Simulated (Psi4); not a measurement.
# BSiH4 (SMILES [BH][SiH3]): USCAN/cc-pVTZ (density fitting with cc-pvtz-jkfit, sweep point 4)

Aim: the vertical ionisation energy of BSiH4 at USCAN/cc-pVTZ (density fitting with cc-pvtz-jkfit, sweep point 4), from 2 runs. 

The results are computed with Psi4 1.11.

4 further runs of the same task are left out: 4 that didn't finish.

## (1) The structure to begin with

The species is BSiH4 (6 atoms), meant as a doublet with charge 0. SMILES: `[BH][SiH3]`. The shape is that of a GFN2-xTB optimisation.

Bond lengths: B1–Si2 1.908 Å, B1–H3 1.158 Å, Si2–H4 1.483 Å, Si2–H5 1.476 Å, Si2–H6 1.476 Å. Angles: B1–Si2–H4 119.8°, B1–Si2–H5 111.1°, B1–Si2–H6 111.7°, Si2–B1–H3 148.3°, H4–Si2–H5 103.5°, H4–Si2–H6 103.4°, H5–Si2–H6 106.3°.

## (2) A single-point energy at USCAN/cc-pVTZ (density fitting with cc-pvtz-jkfit, sweep point 4)

The input, bh4si.in:

```
memory 1.6 GB

molecule geom {
  0 2
  B      0.938510    -0.830080     0.651420
  Si    -0.268720     0.378400    -0.198310
  H      1.206890    -1.921260     0.929580
  H     -1.511470    -0.138420    -0.820190
  H      0.392690     1.102720    -1.300860
  H     -0.757900     1.408630     0.738360
  symmetry c1
}

set {
  basis cc-pVTZ
  reference uks
  puream true
  scf_type df
  dft_radial_points 99
  dft_spherical_points 590
  df_basis_scf cc-pvtz-jkfit
  maxiter 150
}

energy_value, wavefunction = energy("scan", return_wfn=True)
print_variables()
```

Started as:

```
$ psi4 -i bh4si.in -o bh4si.out -n 1
```

bh4si.out:

```text
[...]
  Running in c1 symmetry.
[...]
  Nuclear repulsion =   43.128188468135626
[...]
  Multiplicity = 2
[...]
  Nalpha       = 12
  Nbeta        = 11
[...]
    Number of basis functions: 120
[...]
   @DF-UKS iter   1:  -316.55621572830177   -3.89231e-01   3.13266e-03 ADIIS/DIIS
[...]
   @DF-UKS iter   8:  -316.64224709211624   -4.13279e-08   5.91763e-07 DIIS
[...]
   @S^2 Observed:                7.560683948E-01
[...]
    Orbital Energies [Eh]
    ---------------------
    Alpha Occupied:
       1A    -65.839251     2A     -6.677877     3A     -5.194681
       4A     -3.537404     5A     -3.537106     6A     -3.536251
       7A     -0.535721     8A     -0.448693     9A     -0.331768
      10A     -0.329223    11A     -0.314830    12A     -0.188009
    Alpha Virtual:
      13A     -0.133555    14A      0.037252    15A      0.045964
      16A      0.053285    17A      0.066339    18A      0.139608
      19A      0.148729    20A      0.177317    21A      0.179060
      22A      0.212381    23A      0.223318    24A      0.229171
      25A      0.235900    26A      0.255133    27A      0.304583
[...]
  @DF-UKS Final Energy:  -316.64224709211624
   => Energetics <=
    Nuclear Repulsion Energy =             43.1281884681356260
    One-Electron Energy =                -521.9314882093910910
    Two-Electron Energy =                 188.5854271796255830
    DFT Exchange-Correlation Energy =     -26.4243745304863822
    Empirical Dispersion Energy =           0.0000000000000000
    VV10 Nonlocal Energy =                  0.0000000000000000
    Total Energy =                       -316.6422470921162358
[...]
 Multipole Moments:
 ------------------------------------------------------------------------------------
     Multipole            Electronic (a.u.)      Nuclear  (a.u.)        Total (a.u.)
 ------------------------------------------------------------------------------------
 L = 1.  Multiply by 2.5417464519 to convert [e a0] to [Debye]
 Dipole X            :          1.7195051           -1.6689275            0.0505777
 Dipole Y            :         -1.2935946            1.0986190           -0.1949756
 Dipole Z            :          1.1772744           -1.1267739            0.0505005
 Magnitude           :                                                    0.2076629
[...]
```

It took 65 s on 1 thread of AMD EPYC 7R43 (Zen 3), shared host; peak memory 1.2 GiB.

## (3) The singlet cation

The input, job.in:

```
memory 1600 mb

molecule m {
  1 1
  B      0.938510    -0.830080     0.651420
  Si    -0.268720     0.378400    -0.198310
  H      1.206890    -1.921260     0.929580
  H     -1.511470    -0.138420    -0.820190
  H      0.392690     1.102720    -1.300860
  H     -0.757900     1.408630     0.738360
  symmetry c1
}

set basis cc-pVTZ
set puream true
set scf_type df
set dft_radial_points 99
set dft_spherical_points 590
set df_basis_scf cc-pvtz-jkfit

e_tot, wfn = energy("scan", return_wfn=True)
print_variables()
```

Started as:

```
$ psi4 job.in job.out -n 1
```

job.out:

```text
[...]
  Running in c1 symmetry.
[...]
  Nuclear repulsion =   43.128188468135626
[...]
  Multiplicity = 1
[...]
  Nalpha       = 11
  Nbeta        = 11
[...]
    Number of basis functions: 120
[...]
   @DF-RKS iter   1:  -316.28519363636326   -1.18208e-01   2.53941e-03 ADIIS/DIIS
[...]
   @DF-RKS iter   8:  -316.33469911946548   -3.13215e-07   4.89672e-07 DIIS
[...]
    Orbital Energies [Eh]
    ---------------------
    Doubly Occupied:
       1A    -66.072982     2A     -7.022112     3A     -5.429982
       4A     -3.773240     5A     -3.771649     6A     -3.771464
       7A     -0.784182     8A     -0.701920     9A     -0.585588
      10A     -0.544663    11A     -0.539377
[...]
  @DF-RKS Final Energy:  -316.33469911946548
   => Energetics <=
    Nuclear Repulsion Energy =             43.1281884681356260
    One-Electron Energy =                -516.2125972749120137
    Two-Electron Energy =                 182.8689078874745064
    DFT Exchange-Correlation Energy =     -26.1191982001636376
    Empirical Dispersion Energy =           0.0000000000000000
    VV10 Nonlocal Energy =                  0.0000000000000000
    Total Energy =                       -316.3346991194654834
[...]
 Multipole Moments:
 ------------------------------------------------------------------------------------
     Multipole            Electronic (a.u.)      Nuclear  (a.u.)        Total (a.u.)
 ------------------------------------------------------------------------------------
 L = 1.  Multiply by 2.5417464519 to convert [e a0] to [Debye]
 Dipole X            :          2.5036611           -1.6689275            0.8347337
 Dipole Y            :         -1.9428173            1.0986190           -0.8441983
 Dipole Z            :          1.7172633           -1.1267739            0.5904893
 Magnitude           :                                                    1.3259445
[...]
```

It took 38 s on 1 thread of AMD EPYC 7R43 (Zen 3), shared host; peak memory 1.2 GiB.

## (4) What came out

Level: USCAN/cc-pVTZ (density fitting with cc-pvtz-jkfit, sweep point 4).

| quantity | value |
| --- | --- |
| doublet BSiH4: total energy | -316.64225 Eh |
| doublet BSiH4: dipole moment | 0.53 D |
| doublet BSiH4: HOMO energy (highest over α and β) | -5.12 eV |
| doublet BSiH4: LUMO energy (lowest over α and β) | -3.63 eV |
| doublet BSiH4: ⟨S²⟩ | 0.756 |
| singlet cation: total energy | -316.33470 Eh |
| singlet cation: HOMO energy | -14.68 eV |
| singlet cation: LUMO energy | -11.18 eV |
| singlet cation: HOMO–LUMO gap | 3.50 eV |
| vertical ionisation energy (to the singlet cation) | 8.369 eV |

**Reading.** Removing an electron at fixed nuclei costs 8.37 eV (807 kJ/mol). Only the singlet of the ionised species was computed; a triplet could lie lower.
